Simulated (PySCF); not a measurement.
PySCF job for O₂, SMILES O=O (connectivity only; charge and spin as stated), neutral, multiplicity 3, r2SCAN/def2-TZVPD. Coordinates come from a PBE0-D3(BJ)/def2-TZVPD optimisation.

```python
import numpy as np
from pyscf import gto, scf, dft, lo
from pyscf.data import radii
from pyscf.prop.polarizability import uks as pol

mol = gto.M(
    atom='''
    O     0.00000000    0.00000000   -0.59629839
    O     0.00000000    0.00000000    0.59629839
    ''',
    basis='def2-TZVPD',
    charge=0,
    spin=2,
    max_memory=1600,
    verbose=4,
)
mf = dft.UKS(mol, xc='r2scan').density_fit(auxbasis='def2-universal-jkfit')
mf.grids.level = 4
mf.conv_tol = 1e-10
mf.max_cycle = 100
mf.kernel()
fine, coarse = mf.grids, dft.Grids(mol).set(level=1).build(with_non0tab=True)
for _ in range(3):  # follow internal instabilities
    mf.grids = coarse
    mo, _, stable, _ = mf.stability(return_status=True, nroots=4)
    mf.grids = fine
    if stable:
        break
    mf.kernel(mf.make_rdm1(mo, mf.mo_occ))
mf.analyze()

# [left out here: the lines that compute and print the populations, bond orders and multipoles]
```

Log of the run:

```
[...]
MO #9   energy= -0.26890646692174  | -0.142403476062136 occ= 1 | 0
MO #10  energy= 0.058496568222177  | 0.0711984586133513 occ= 0 | 0
MO #11  energy= 0.073380217805527  | 0.0889724818021302 occ= 0 | 0
MO #12  energy= 0.092417126153993  | 0.101318310222292  occ= 0 | 0
MO #13  energy= 0.0924171261540733 | 0.101318310222346  occ= 0 | 0
MO #14  energy= 0.134827668007567  | 0.142863836217353  occ= 0 | 0
MO #15  energy= 0.143002313391901  | 0.150334202100367  occ= 0 | 0
MO #16  energy= 0.143002313391936  | 0.150334202100445  occ= 0 | 0
MO #17  energy= 0.178277233106095  | 0.222265124290182  occ= 0 | 0
MO #18  energy= 0.294947834183779  | 0.321537439117567  occ= 0 | 0
MO #19  energy= 0.335349503781532  | 0.351079958806965  occ= 0 | 0
MO #20  energy= 0.335359961253192  | 0.351082141123812  occ= 0 | 0
MO #21  energy= 0.427544522883927  | 0.451834697313181  occ= 0 | 0
MO #22  energy= 0.489064805994448  | 0.528008352618459  occ= 0 | 0
MO #23  energy= 0.489064805994482  | 0.531341894914592  occ= 0 | 0
MO #24  energy= 0.490072561068172  | 0.531341894914612  occ= 0 | 0
MO #25  energy= 0.499911733197258  | 0.531365734071569  occ= 0 | 0
MO #26  energy= 0.49991173319729   | 0.531365734071608  occ= 0 | 0
MO #27  energy= 0.528996579877266  | 0.550125872044993  occ= 0 | 0
MO #28  energy= 0.529004250216764  | 0.55012729481605   occ= 0 | 0
MO #29  energy= 0.54466195168266   | 0.582050013025498  occ= 0 | 0
MO #30  energy= 0.544661951682708  | 0.582050013025529  occ= 0 | 0
MO #31  energy= 0.627369387307411  | 0.660269603258691  occ= 0 | 0
MO #32  energy= 0.797318584497027  | 0.824632756865093  occ= 0 | 0
MO #33  energy= 0.927128695711194  | 0.955748433034875  occ= 0 | 0
MO #34  energy= 0.927128695711279  | 0.980813454072336  occ= 0 | 0
MO #35  energy= 0.927846160887976  | 0.980813454072366  occ= 0 | 0
MO #36  energy= 1.25384416282471   | 1.30431459323674   occ= 0 | 0
MO #37  energy= 1.45567317478782   | 1.50992087113865   occ= 0 | 0
MO #38  energy= 1.45572459193398   | 1.50992087113875   occ= 0 | 0
MO #39  energy= 1.46782733877174   | 1.52587860789405   occ= 0 | 0
MO #40  energy= 1.46782733877182   | 1.52588154229902   occ= 0 | 0
MO #41  energy= 1.78875436934879   | 1.88873620606654   occ= 0 | 0
MO #42  energy= 1.78876440267271   | 1.88873674087308   occ= 0 | 0
MO #43  energy= 1.94699018732464   | 2.00355538566628   occ= 0 | 0
MO #44  energy= 2.15069384645386   | 2.22461072601415   occ= 0 | 0
MO #45  energy= 2.15069384645388   | 2.22461072601417   occ= 0 | 0
MO #46  energy= 2.42456165570925   | 2.47772449853628   occ= 0 | 0
MO #47  energy= 2.50944911015384   | 2.62559346013865   occ= 0 | 0
MO #48  energy= 2.50944911015388   | 2.62559346013869   occ= 0 | 0
MO #49  energy= 2.81799566523997   | 2.89556151744254   occ= 0 | 0
MO #50  energy= 3.02625183597533   | 3.15258732864123   occ= 0 | 0
MO #51  energy= 3.02625183597537   | 3.15258732864126   occ= 0 | 0
MO #52  energy= 3.16402581454701   | 3.22042371150724   occ= 0 | 0
MO #53  energy= 3.27080404217735   | 3.35005777430874   occ= 0 | 0
MO #54  energy= 4.30240707414544   | 4.40071110791719   occ= 0 | 0
MO #55  energy= 4.60058720727725   | 4.69049954820489   occ= 0 | 0
MO #56  energy= 4.60059295329543   | 4.69050020559263   occ= 0 | 0
MO #57  energy= 4.74528486434682   | 4.81708262730696   occ= 0 | 0
MO #58  energy= 4.74528486434683   | 4.81708262730696   occ= 0 | 0
MO #59  energy= 4.92425374314738   | 5.07937032531344   occ= 0 | 0
MO #60  energy= 4.9242537431474    | 5.07937032531346   occ= 0 | 0
MO #61  energy= 5.0557678774906    | 5.1448433528711    occ= 0 | 0
MO #62  energy= 5.18792373542155   | 5.35456118051256   occ= 0 | 0
MO #63  energy= 5.18792373542166   | 5.35456118051265   occ= 0 | 0
MO #64  energy= 5.78367497654235   | 5.91705619897282   occ= 0 | 0
MO #65  energy= 5.7836864500659    | 5.91705742876152   occ= 0 | 0
MO #66  energy= 6.20642757863537   | 6.38820308154695   occ= 0 | 0
MO #67  energy= 6.20643900708701   | 6.38820749950998   occ= 0 | 0
MO #68  energy= 6.34860393819206   | 6.4522220145267    occ= 0 | 0
MO #69  energy= 6.3486039381921    | 6.45222201452675   occ= 0 | 0
MO #70  energy= 6.39184296475021   | 6.57304729717987   occ= 0 | 0
MO #71  energy= 6.39184598921737   | 6.57305243661555   occ= 0 | 0
MO #72  energy= 6.5602505859417    | 6.63140973132108   occ= 0 | 0
MO #73  energy= 6.56138176267821   | 6.6615074338669    occ= 0 | 0
MO #74  energy= 6.56138176267822   | 6.66150743386691   occ= 0 | 0
MO #75  energy= 7.38219880976725   | 7.48712180128236   occ= 0 | 0
MO #76  energy= 7.3821988097673    | 7.48712180128245   occ= 0 | 0
MO #77  energy= 7.58508467871643   | 7.65188599419409   occ= 0 | 0
MO #78  energy= 8.8302279710189    | 8.92373996166947   occ= 0 | 0
MO #79  energy= 43.4195788912108   | 43.4252660585793   occ= 0 | 0
MO #80  energy= 44.0422397669065   | 44.047192947597    occ= 0 | 0

To work with the spin densities directly, `use mulliken_meta_spin()` only printing them here.

 ** Mulliken spin pop alpha/beta on meta-lowdin orthogonal AOs **
 ** Mulliken Spin Density (per AO)  **
spin_pop of  0 O 1s       -0.00001
spin_pop of  0 O 2s        0.01570
spin_pop of  0 O 3s        0.00021
spin_pop of  0 O 4s       -0.00015
spin_pop of  0 O 5s       -0.00001
spin_pop of  0 O 6s        0.00002
spin_pop of  0 O 2px       0.49719
spin_pop of  0 O 2py       0.49719
spin_pop of  0 O 2pz      -0.01690
spin_pop of  0 O 3px       0.00366
spin_pop of  0 O 3py       0.00366
spin_pop of  0 O 3pz       0.00082
spin_pop of  0 O 4px      -0.00013
spin_pop of  0 O 4py      -0.00013
spin_pop of  0 O 4pz       0.00008
spin_pop of  0 O 5px       0.00003
spin_pop of  0 O 5py       0.00003
spin_pop of  0 O 5pz       0.00003
spin_pop of  0 O 3dxy      0.00000
spin_pop of  0 O 3dyz     -0.00093
spin_pop of  0 O 3dz^2     0.00021
spin_pop of  0 O 3dxz     -0.00093
spin_pop of  0 O 3dx2-y2    0.00000
spin_pop of  0 O 4dxy      0.00000
spin_pop of  0 O 4dyz      0.00005
spin_pop of  0 O 4dz^2     0.00013
spin_pop of  0 O 4dxz      0.00005
spin_pop of  0 O 4dx2-y2    0.00000
spin_pop of  0 O 5dxy      0.00000
spin_pop of  0 O 5dyz      0.00025
spin_pop of  0 O 5dz^2     0.00003
spin_pop of  0 O 5dxz      0.00025
spin_pop of  0 O 5dx2-y2    0.00000
spin_pop of  0 O 4f-3      0.00000
spin_pop of  0 O 4f-2     -0.00000
spin_pop of  0 O 4f-1     -0.00012
spin_pop of  0 O 4f+0     -0.00014
spin_pop of  0 O 4f+1     -0.00012
spin_pop of  0 O 4f+2      0.00000
spin_pop of  0 O 4f+3      0.00000
spin_pop of  1 O 1s       -0.00001
spin_pop of  1 O 2s        0.01570
spin_pop of  1 O 3s        0.00021
spin_pop of  1 O 4s       -0.00015
spin_pop of  1 O 5s       -0.00001
spin_pop of  1 O 6s        0.00002
spin_pop of  1 O 2px       0.49719
spin_pop of  1 O 2py       0.49719
spin_pop of  1 O 2pz      -0.01690
spin_pop of  1 O 3px       0.00366
spin_pop of  1 O 3py       0.00366
spin_pop of  1 O 3pz       0.00082
spin_pop of  1 O 4px      -0.00013
spin_pop of  1 O 4py      -0.00013
spin_pop of  1 O 4pz       0.00008
spin_pop of  1 O 5px       0.00003
spin_pop of  1 O 5py       0.00003
spin_pop of  1 O 5pz       0.00003
spin_pop of  1 O 3dxy      0.00000
spin_pop of  1 O 3dyz     -0.00093
spin_pop of  1 O 3dz^2     0.00021
spin_pop of  1 O 3dxz     -0.00093
spin_pop of  1 O 3dx2-y2    0.00000
spin_pop of  1 O 4dxy      0.00000
spin_pop of  1 O 4dyz      0.00005
spin_pop of  1 O 4dz^2     0.00013
spin_pop of  1 O 4dxz      0.00005
spin_pop of  1 O 4dx2-y2    0.00000
spin_pop of  1 O 5dxy      0.00000
spin_pop of  1 O 5dyz      0.00025
spin_pop of  1 O 5dz^2     0.00003
spin_pop of  1 O 5dxz      0.00025
spin_pop of  1 O 5dx2-y2    0.00000
spin_pop of  1 O 4f-3      0.00000
spin_pop of  1 O 4f-2      0.00000
spin_pop of  1 O 4f-1     -0.00012
spin_pop of  1 O 4f+0     -0.00014
spin_pop of  1 O 4f+1     -0.00012
spin_pop of  1 O 4f+2      0.00000
spin_pop of  1 O 4f+3      0.00000
 ** Mulliken Spin Density (per atom)  **
spin density of  0 O =      1.00000
spin density of  1 O =      1.00000
 ** Mulliken pop alpha/beta on meta-lowdin orthogonal AOs **
 ** Mulliken pop       alpha | beta **
pop of  0 O 1s        0.99997 | 0.99998
pop of  0 O 2s        0.90169 | 0.88599
pop of  0 O 3s        0.00805 | 0.00784
pop of  0 O 4s        0.00039 | 0.00054
pop of  0 O 5s        0.00002 | 0.00003
pop of  0 O 6s        0.00003 | 0.00002
pop of  0 O 2px       0.99375 | 0.49656
pop of  0 O 2py       0.99375 | 0.49656
pop of  0 O 2pz       0.58022 | 0.59712
pop of  0 O 3px       0.00431 | 0.00066
pop of  0 O 3py       0.00431 | 0.00066
pop of  0 O 3pz       0.00399 | 0.00318
pop of  0 O 4px       0.00013 | 0.00026
pop of  0 O 4py       0.00013 | 0.00026
pop of  0 O 4pz       0.00021 | 0.00013
pop of  0 O 5px       0.00004 | 0.00001
pop of  0 O 5py       0.00004 | 0.00001
pop of  0 O 5pz       0.00018 | 0.00015
pop of  0 O 3dxy      0.00000 | 0.00000
pop of  0 O 3dyz      0.00125 | 0.00218
pop of  0 O 3dz^2     0.00423 | 0.00402
pop of  0 O 3dxz      0.00125 | 0.00218
pop of  0 O 3dx2-y2    0.00000 | 0.00000
pop of  0 O 4dxy      0.00000 | 0.00000
pop of  0 O 4dyz      0.00008 | 0.00003
pop of  0 O 4dz^2     0.00050 | 0.00036
pop of  0 O 4dxz      0.00008 | 0.00003
pop of  0 O 4dx2-y2    0.00000 | 0.00000
pop of  0 O 5dxy      0.00000 | 0.00000
pop of  0 O 5dyz      0.00036 | 0.00011
pop of  0 O 5dz^2     0.00007 | 0.00004
pop of  0 O 5dxz      0.00036 | 0.00011
pop of  0 O 5dx2-y2    0.00000 | 0.00000
pop of  0 O 4f-3      0.00000 | 0.00000
pop of  0 O 4f-2      0.00000 | 0.00000
pop of  0 O 4f-1      0.00008 | 0.00019
pop of  0 O 4f+0      0.00045 | 0.00059
pop of  0 O 4f+1      0.00008 | 0.00019
pop of  0 O 4f+2      0.00000 | 0.00000
pop of  0 O 4f+3      0.00000 | 0.00000
pop of  1 O 1s        0.99997 | 0.99998
pop of  1 O 2s        0.90169 | 0.88599
pop of  1 O 3s        0.00805 | 0.00784
pop of  1 O 4s        0.00039 | 0.00054
pop of  1 O 5s        0.00002 | 0.00003
pop of  1 O 6s        0.00003 | 0.00002
pop of  1 O 2px       0.99375 | 0.49656
pop of  1 O 2py       0.99375 | 0.49656
pop of  1 O 2pz       0.58022 | 0.59712
pop of  1 O 3px       0.00431 | 0.00066
pop of  1 O 3py       0.00431 | 0.00066
pop of  1 O 3pz       0.00399 | 0.00318
pop of  1 O 4px       0.00013 | 0.00026
pop of  1 O 4py       0.00013 | 0.00026
pop of  1 O 4pz       0.00021 | 0.00013
pop of  1 O 5px       0.00004 | 0.00001
pop of  1 O 5py       0.00004 | 0.00001
pop of  1 O 5pz       0.00018 | 0.00015
pop of  1 O 3dxy      0.00000 | 0.00000
pop of  1 O 3dyz      0.00125 | 0.00218
pop of  1 O 3dz^2     0.00423 | 0.00402
pop of  1 O 3dxz      0.00125 | 0.00218
pop of  1 O 3dx2-y2    0.00000 | 0.00000
pop of  1 O 4dxy      0.00000 | 0.00000
pop of  1 O 4dyz      0.00008 | 0.00003
pop of  1 O 4dz^2     0.00050 | 0.00036
pop of  1 O 4dxz      0.00008 | 0.00003
pop of  1 O 4dx2-y2    0.00000 | 0.00000
pop of  1 O 5dxy      0.00000 | 0.00000
pop of  1 O 5dyz      0.00036 | 0.00011
pop of  1 O 5dz^2     0.00007 | 0.00004
pop of  1 O 5dxz      0.00036 | 0.00011
pop of  1 O 5dx2-y2    0.00000 | 0.00000
pop of  1 O 4f-3      0.00000 | 0.00000
pop of  1 O 4f-2      0.00000 | 0.00000
pop of  1 O 4f-1      0.00008 | 0.00019
pop of  1 O 4f+0      0.00045 | 0.00059
pop of  1 O 4f+1      0.00008 | 0.00019
pop of  1 O 4f+2      0.00000 | 0.00000
pop of  1 O 4f+3      0.00000 | 0.00000
In total             9.00000 | 7.00000
 [note: PySCF takes these on meta-Lowdin orbitals]
 ** Mulliken atomic charges   ( Nelec_alpha | Nelec_beta ) **
charge of  0O =     -0.00000  (     4.50000      3.50000 )
charge of  1O =      0.00000  (     4.50000      3.50000 )
Dipole moment(X, Y, Z, Debye):  0.00000,  0.00000,  0.00000
Mulliken charges [-0.  0.] spin [1. 1.]
lowdin charges [-0.  0.] spin [1. 1.]
meta_lowdin charges [-0.  0.] spin [1. 1.]
bond order O1-O2: Mayer 1.588, Wiberg (Lowdin) 3.583
dipole / D [0. 0. 0.] traceless quadrupole (Buckingham) / D A [[ 0.2275  0.      0.    ]
 [ 0.      0.2275 -0.    ]
 [ 0.     -0.     -0.4551]]
ESP charges [-0.  0.]
Isotropic polarizability 10.468903478
Polarizability anisotropy 6.88934700465
```

The calculation finished and met its thresholds.

Cost: around 50 core-seconds (rough).
